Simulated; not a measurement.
The input for chloroform in its lowest triplet, an excited state (the ground state is a closed-shell singlet), at a fixed geometry:
Input:
```yaml
crystal:
  periodic: [false, false, false]
  atoms:
    - {symbol: Cl, position_ang: [-0.80000000, 1.48110000, -0.43510000]}
    - {symbol: C, position_ang: [0.00290000, 0.00110000, 0.11580000]}
    - {symbol: Cl, position_ang: [-0.90250000, -1.42970000, -0.40560000]}
    - {symbol: Cl, position_ang: [1.66890000, -0.06370000, -0.48340000]}
    - {symbol: H, position_ang: [0.03060000, 0.01120000, 1.20840000]}
basis:
  gaussian:
    orbitals: STO-3G
magnetization: {spin_polarized: true, initial_magnetization: 2}
correlation: {method: mp2}
```

Task: Estimate the total energy that MP2/STO-3G run with an electronic-structure code returns for this input.

Result: -1401.476522 Ha

Task: What is the computed number of basis functions (MP2/STO-3G)?

Result: 33
